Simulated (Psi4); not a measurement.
# BNH4 (SMILES BN) at BLYP/def2-TZVPP, part 2 of 2

Psi4 1.11. The steps go on from the part before.

### 3 The distorted shape: a single-point energy at BLYP/def2-TZVPP

Input file job.in:

```
memory 1600 MB

molecule geom {
  0 1
  B
  N 1 1.5927
  H 1 1.197064 2 119.00324
  H 1 1.197036 3 121.98914 2 179.99389
  H 2 1.005873 1 123.23009 4 0.00537
  H 2 1.005781 5 113.53278 1 -179.99311
  units angstrom
  symmetry c1
}

set basis def2-TZVPP
set puream true
set e_convergence 1e-09
set d_convergence 1e-08
set scf_type pk
set dft_radial_points 99
set dft_spherical_points 590

energy_value, wavefunction = energy('blyp', return_wfn=True)
oeprop(wavefunction, 'DIPOLE', 'LOWDIN_CHARGES', 'MULLIKEN_CHARGES')
```

Launch:

```console
$ psi4 -i job.in -o job.out -n 1
```

job.out:

```text
Psi4 1.11 release

   => Loading Basis Set <=

    Name: DEF2-TZVPP
    Role: ORBITAL
    Keyword: BASIS

         ---------------------------------------------------------
                                   SCF
                              RKS Reference
                        1 Threads,   1525 MiB Core
         ---------------------------------------------------------

  ==> Geometry <==

    Molecular point group: c1
    Full point group: C1

    Geometry (in Angstrom), charge = 0, multiplicity = 1:

       Center              X                  Y                   Z               Mass
    ------------   -----------------  -----------------  -----------------  -----------------
         B           -0.000000090933     0.000002631222    -0.876410262695    11.009305360000
         N           -0.000000090933     0.000002631222     0.716289737305    14.003074004430
         H           -0.000000090933     1.046945576741    -1.456817610103     1.007825032230
         H           -0.000108358330    -1.046871451408    -1.456884059426     1.007825032230
         H           -0.000008248633    -0.841386630550     1.267510747641     1.007825032230
         H            0.000118954675     0.841247203084     1.267563694700     1.007825032230

  Running in c1 symmetry.

  Rotational constants: A =      4.63645  B =      0.72796  C =      0.62918 [cm^-1]
  Rotational constants: A = 138997.20580  B =  21823.78934  C =  18862.24953 [MHz]
  Nuclear repulsion =   30.057887825215516

  Charge       = 0
  Multiplicity = 1
  Electrons    = 16
  Nalpha       = 8
  Nbeta        = 8

  ==> Algorithm <==

  SCF Algorithm Type is PK.
  DIIS enabled.
  MOM disabled.
  Fractional occupation disabled.
  Guess Type is SAD.
  Energy threshold   = 1.00e-09
  Density threshold  = 1.00e-08
  Integral threshold = 1.00e-12

  ==> Primary Basis <==

  Basis Set: DEF2-TZVPP
    Blend: DEF2-TZVPP
    Number of shells: 46
    Number of basis functions: 118
    Number of Cartesian functions: 132
    Spherical Harmonics?: true
    Max angular momentum: 3

  ==> DFT Potential <==

   => LibXC <=

    Version 7.1.2

   => Composite Functional: BLYP <=

    BLYP GGA Exchange-Correlation Functional

    Deriv               =              1
    GGA                 =           TRUE
    Meta                =          FALSE

    Exchange Hybrid     =          FALSE
    MP2 Hybrid          =          FALSE

   => Exchange Functionals <=

    1.0000     XC_GGA_X_B88

   => Correlation Functionals <=

    1.0000     XC_GGA_C_LYP

   => LibXC Density Thresholds  <==

    XC_GGA_C_LYP:  1.00E-14
    XC_GGA_X_B88:  1.00E-15

   => Molecular Quadrature <=

    Radial Scheme          =       TREUTLER
    Pruning Scheme         =           NONE
    Nuclear Scheme         =       TREUTLER

    Blocking Scheme        =         OCTREE
    BS radius alpha        =              1
    Pruning alpha          =              1
    Radial Points          =             99
    Spherical Points       =            590
    Total Points           =         337020
    Total Blocks           =           2449
    Max Points             =            256
    Max Functions          =            118
    Weights Tolerance      =       1.00E-15

  ==> Integral Setup <==

  Using in-core PK algorithm.
   Calculation information:
      Number of atoms:                   6
      Number of AO shells:              46
      Number of primitives:             72
      Number of atomic orbitals:       132
      Number of basis functions:       118

      Integral cutoff                 1.00e-12
      Number of threads:                 1

  Performing in-core PK
  Using 49301462 doubles for integral storage.
  We computed 575094 shell quartets total.
  Whereas there are 584821 unique shell quartets.

  ==> DiskJK: Disk-Based J/K Matrices <==

    J tasked:                  Yes
    K tasked:                   No
    wK tasked:                  No
    Memory [MiB]:             1029
    Schwarz Cutoff:          1E-12

  Cached 11.1% of DFT collocation blocks in 0.115 [GiB].

  Minimum eigenvalue in the overlap matrix is 9.4311932642E-04.
  Reciprocal condition number of the overlap matrix is 1.3660996967E-04.
    Using symmetric orthogonalization.

  ==> Pre-Iterations <==

  SCF Guess: Superposition of Atomic Densities via on-the-fly atomic UHF (no occupation information).

   -------------------------
    Irrep   Nso     Nmo
   -------------------------
     A        118     118
   -------------------------
    Total     118     118
   -------------------------

  ==> Iterations <==

                        Total Energy        Delta E     RMS |[F,P]|

   @RKS iter SAD:   -81.32010484283802   -8.13201e+01   0.00000e+00
   @RKS iter   1:   -81.63195230563446   -3.11847e-01   7.92312e-03 DIIS/ADIIS
   @RKS iter   2:   -80.21772972309554    1.41422e+00   1.38710e-02 DIIS/ADIIS
   @RKS iter   3:   -81.95040788495022   -1.73268e+00   2.58013e-03 DIIS/ADIIS
   @RKS iter   4:   -81.99985251503139   -4.94446e-02   1.29229e-03 DIIS/ADIIS
   @RKS iter   5:   -82.01483070105830   -1.49782e-02   1.72778e-04 DIIS/ADIIS
   @RKS iter   6:   -82.01506941590355   -2.38715e-04   1.98306e-05 DIIS
   @RKS iter   7:   -82.01507326785674   -3.85195e-06   3.15025e-06 DIIS
   @RKS iter   8:   -82.01507333211384   -6.42571e-08   7.95889e-07 DIIS
   @RKS iter   9:   -82.01507333545527   -3.34143e-09   2.02256e-07 DIIS
   @RKS iter  10:   -82.01507333578583   -3.30559e-10   1.30429e-08 DIIS
   @RKS iter  11:   -82.01507333578655   -7.24754e-13   2.35137e-09 DIIS
  Energy and wave function converged.

  ==> Post-Iterations <==

   Electrons on quadrature grid:
      Ntotal   =   15.9999999642 ; deviation = -3.581e-08

    Orbital Energies [Eh]
    ---------------------

    Doubly Occupied:

       1A    -14.008779     2A     -6.545647     3A     -0.761710
       4A     -0.450578     5A     -0.443755     6A     -0.340816
       7A     -0.292336     8A     -0.236612

    Virtual:

       9A     -0.052239    10A      0.004395    11A      0.060320
      12A      0.067444    13A      0.109595    14A      0.120771
      15A      0.124748    16A      0.140139    17A      0.156747
      18A      0.225192    19A      0.284811    20A      0.346491
      21A      0.352605    22A      0.395026    23A      0.411314
      24A      0.423365    25A      0.447398    26A      0.456344
      27A      0.465326    28A      0.527365    29A      0.595371
      30A      0.605596    31A      0.636917    32A      0.665335
      33A      0.697028    34A      0.758103    35A      0.838842
      36A      0.911339    37A      0.956687    38A      0.957691
      39A      0.958937    40A      0.983817    41A      1.040286
      42A      1.109506    43A      1.157585    44A      1.226424
      45A      1.281091    46A      1.293861    47A      1.357188
      48A      1.372431    49A      1.382488    50A      1.494950
      51A      1.542499    52A      1.640874    53A      1.730479
      54A      1.810038    55A      1.821275    56A      1.899901
      57A      1.906782    58A      1.916245    59A      1.990204
      60A      2.033679    61A      2.090138    62A      2.155570
      63A      2.204031    64A      2.215091    65A      2.287291
      66A      2.292678    67A      2.546514    68A      2.620436
      69A      2.836963    70A      2.892281    71A      2.903386
      72A      3.043945    73A      3.093919    74A      3.160594
      75A      3.219414    76A      3.259381    77A      3.266910
      78A      3.372869    79A      3.475696    80A      3.532907
      81A      3.535747    82A      3.549196    83A      3.619242
      84A      3.751988    85A      3.784506    86A      3.819986
      87A      3.844739    88A      3.903804    89A      3.919227
      90A      3.943750    91A      3.963341    92A      4.020676
      93A      4.085024    94A      4.119036    95A      4.238124
      96A      4.351947    97A      4.387849    98A      4.391163
      99A      4.423979   100A      4.425943   101A      4.520332
     102A      4.557717   103A      4.599545   104A      4.614656
     105A      4.715907   106A      4.782823   107A      4.907539
     108A      5.227745   109A      5.404818   110A      5.431125
     111A      5.578103   112A      5.623612   113A      5.665611
     114A      6.048939   115A      6.386490   116A      6.451224
     117A     15.163465   118A     32.057480

    Final Occupation by Irrep:
              A
    DOCC [     8 ]
    NA   [     8 ]
    NB   [     8 ]

  @RKS Final Energy:   -82.01507333578655

   => Energetics <=

    Nuclear Repulsion Energy =             30.0578878252155164
    One-Electron Energy =                -169.0802356628861958
    Two-Electron Energy =                  69.3712952978644211
    DFT Exchange-Correlation Energy =     -12.3640207959803021
    Empirical Dispersion Energy =           0.0000000000000000
    VV10 Nonlocal Energy =                  0.0000000000000000
    Total Energy =                        -82.0150733357865533

Computation Completed

Properties will be evaluated at   0.000000,   0.000000,   0.000000 [a0]

Properties computed using the SCF density matrix

 Multipole Moments:

 ------------------------------------------------------------------------------------
     Multipole            Electronic (a.u.)      Nuclear  (a.u.)        Total (a.u.)
 ------------------------------------------------------------------------------------

 L = 1.  Multiply by 2.5417464519 to convert [e a0] to [Debye]
 Dipole X            :          0.0000750            0.0000022            0.0000772
 Dipole Y            :         -0.0000036           -0.0000637           -0.0000674
 Dipole Z            :          0.0829352            0.4787614            0.5616966
 Magnitude           :                                                    0.5616966

 ------------------------------------------------------------------------------------

	total time  =         25 seconds =       0.42 minutes

Properties will be evaluated at   0.000000,   0.000000,   0.000000 [a0]
OEProp: No title given, name of density matrix used for the following properties is 'SCF density'

 Multipole Moments:

 ------------------------------------------------------------------------------------
     Multipole            Electronic (a.u.)      Nuclear  (a.u.)        Total (a.u.)
 ------------------------------------------------------------------------------------

 L = 1.  Multiply by 2.5417464519 to convert [e a0] to [Debye]
 Dipole X            :          0.0000750            0.0000022            0.0000772
 Dipole Y            :         -0.0000036           -0.0000637           -0.0000674
 Dipole Z            :          0.0829352            0.4787614            0.5616966
 Magnitude           :                                                    0.5616966

 ------------------------------------------------------------------------------------
  Mulliken Charges: (a.u.)
   Center  Symbol    Alpha    Beta     Spin     Total
       1     B     2.50579  2.50579  0.00000 -0.01158
       2     N     3.68211  3.68211  0.00000 -0.36422
       3     H     0.47922  0.47922  0.00000  0.04157
       4     H     0.47920  0.47920  0.00000  0.04159
       5     H     0.42684  0.42684  0.00000  0.14633
       6     H     0.42685  0.42685  0.00000  0.14631

   Total alpha =  8.00000, Total beta =  8.00000, Total charge =  0.00000

  Lowdin Charges: (a.u.)
   Center  Symbol    Alpha    Beta     Spin     Total
       1     B     2.58123  2.58123  0.00000 -0.16247
       2     N     3.34842  3.34842  0.00000  0.30316
       3     H     0.51201  0.51201  0.00000 -0.02402
       4     H     0.51201  0.51201  0.00000 -0.02403
       5     H     0.52314  0.52314  0.00000 -0.04627
       6     H     0.52318  0.52318  0.00000 -0.04637

  Total alpha =  8.00000, Total beta =  8.00000, Total charge =  0.00000

    Psi4 run time: 0:00:24.54
```

Wall time 26 s (1 thread of Intel Xeon Platinum 8259CL at 2.50GHz (Skylake/Cascade Lake), shared host); peak memory 0.72 GiB.

### 4 Outcome

The summary covers parts 1 to 2.

Level: BLYP/def2-TZVPP.

| quantity | value |
| --- | --- |
| first shape: total energy | -82.03537 Eh |
| first shape: dipole moment | 2.04 D |
| first shape: HOMO energy | -7.19 eV |
| first shape: LUMO energy | -0.64 eV |
| first shape: HOMO–LUMO gap | 6.56 eV |
| first shape: largest force on an atom | 0.473 eV/Å |
| distorted shape: total energy | -82.01507 Eh |
| distorted shape: dipole moment | 1.43 D |
| distorted shape: HOMO energy | -6.44 eV |
| distorted shape: LUMO energy | -1.42 eV |
| distorted shape: HOMO–LUMO gap | 5.02 eV |
| energy change with the B1–N2 bond stretched from 1.385 to 1.593 Å | 0.552 eV |

In words: With the B1–N2 bond stretched from 1.385 to 1.593 Å the energy rises by 0.55 eV (53.3 kJ/mol). The first shape isn't relaxed at this level, so the change isn't measured from a minimum. The largest force (first shape) is 0.47 eV/Å: the shape isn't a stationary point for this species at this level. Mulliken charges (first shape) run from -0.21 on N2 to +0.15 on H5.
